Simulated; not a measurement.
Eight cases of atomisation energy of first-row species (electronic energies, kcal/mol), geometries: B3LYP-D3(BJ)/def2-TZVP. Functionals by the program in def2-TZVPD; columns hold the difference against the high level (AFQMC by cisd_afqmc): A = CCSD(T)/CBS(cc-pVQZ,cc-pV5Z) + [CCSDT(Q) - CCSD(T)]/cc-pVQZ + [CCSDTQ - CCSDT(Q)]/cc-pVDZ + core + X2C; B = CCSD(T)/CBS(cc-pVQZ,cc-pV5Z) + [CCSDT(Q) - CCSD(T)]/cc-pVTZ + [CCSDTQ - CCSDT(Q)]/cc-pVDZ + core + X2C; C = CCSD(T)/CBS(cc-pVQZ,cc-pV5Z) + [CCSDT(Q) - CCSD(T)]/cc-pVTZ + core + X2C; D = CCSD(T)/CBS(cc-pVTZ,cc-pVQZ) + [CCSDT(Q) - CCSD(T)]/cc-pVDZ + core + X2C. The cases were drawn at random from those of this class that have a high level and all functionals, leaving out states under which another spin lies or may lie. Left out are anions, K, Ca, elements past Kr, ionisation of Li, Na and Mg, pi-pi* triplets of linear molecules and other triplets made from a closed-shell parent. Runs that doubt their state, and full CI more than 15 mEh from coupled cluster, are set aside; a case stays where another high level and all functionals remain. AFQMC serves as high level only in triple zeta or larger, with a steady walk, a bar under 0.8 kcal/mol and agreement with other high levels or trials where they ran; where none ran, an unstable determinant or (outside 3d species) a high T1 diagnostic also bars it, so strongly correlated cases are thinned. No case was kept or dropped by the size of a functional's miss. Each difference is the functional minus the high level; affinities count positive where energy is released, gaps as the second state minus the first. Open shells are spin-unrestricted; no spin-orbit coupling. CBS(X,Y): correlation extrapolated as X^-3, Hartree-Fock from the larger set (Q,5: extrapolated as (X+1)exp(-9√X)). A bracket is a step between two methods taken in the basis named. Functionals run without relativity, which enters their misses. Double hybrids freeze cores in their MP2 part. '+ core + X2C': CCSD(T) terms for core correlation (cc-pwCVTZ) and scalar relativity (cc-pVTZ-DK). For partners of very few electrons the exact lower level stands in for a higher one. The restricted determinant of F2O (FOF, singlet) is unstable towards broken spin symmetry in at least one set run. The UHF reference of NO ([N]=O, doublet) is spin-contaminated (<S^2> up to 0.04 over the pure value in the sets run).

| case | level | value | PBE | B2PLYP | PBE0 |
|---|---|---|---|---|---|
| C2H6N (SMILES [CH2]NC, doublet) | D | 771.4 | 17.4 | -8.0 | 3.7 |
| CH3N (SMILES C=N) | B | 439.1 | 12.3 | -3.9 | -0.8 |
| C2H4F2O (2,2-difluoroethanol, SMILES OCC(F)F) | D | 834.9 | 20.9 | -14.0 | -3.9 |
| CHNO (isocyanic acid, SMILES N=C=O) | B | 434.2 | 29.5 | 0.5 | 4.6 |
| C2H2 (acetylene, SMILES C#C) | B | 405.0 | 9.2 | -3.5 | -1.2 |
| OF2 (SMILES FOF) | C | 94.1 | 28.9 | -4.2 | -2.9 |
| NO (SMILES [N]=O, doublet) | A | 152.4 | 19.3 | 0.9 | 0.7 |
| C5H6 (ethynylcyclopropane, SMILES C#CC1CC1) | D | 1143.4 | 28.5 | -13.7 | 8.2 |

Over these rows, PBE: mean +20.7, mean absolute 20.7, median absolute 20.1, largest +29.5; B2PLYP: mean -5.7, mean absolute 6.1, median absolute 4.1, largest -14.0; PBE0: mean +1.0, mean absolute 3.2, median absolute 3.3, largest +8.2 kcal/mol. PBE lies above in 8 and below in 0 of the eight.
